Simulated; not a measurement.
Input:

Input:
```yaml
crystal:
  periodic: [false, false, false]
  atoms:
    - {symbol: O, position_ang: [-0.00000000, -0.00000000, -0.10852476]}
    - {symbol: H, position_ang: [0.00000000, 0.00000000, 0.86819804]}
basis:
  gaussian:
    orbitals: def2-TZVPD
hamiltonian:
  xc: {name: PBE0}
total_charge: 1
```

**Question.** Which total energy does the run end on?

**Answer.** -75.08767 Eh (PBE0/def2-TZVPD). The basis has 49 functions.

The ground state of OH⁺ is a triplet (³Σ⁻), so this is the energy of an excited state: a spin-restricted closed shell with one π orbital doubly occupied and the other empty. This state (charge 1, singlet) is run at the relaxed geometry of the species with charge 0 and multiplicity 2.
